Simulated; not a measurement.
**Equilibrium volume per atom of hcp Na (model structure) at several levels of theory**

No measured value is used here.

```
level (code)     value (Å³/atom)
---------------  ---------------
LDA               33.47
PBE               37.13
PBEsol            36.43
r²SCAN              [?]
```

Question: Some entries are withheld; supply them.

Answer: 
- r²SCAN, value (Å³/atom): 37.84

The program's density-functional and Hartree–Fock values are scalar-relativistic unless marked +SOC, with PAW data made under PBE.

A model structure was made by putting elements into a prototype or built by hand; it is no filed structure, need not be a known phase, and can be a saddle point held by its symmetry.
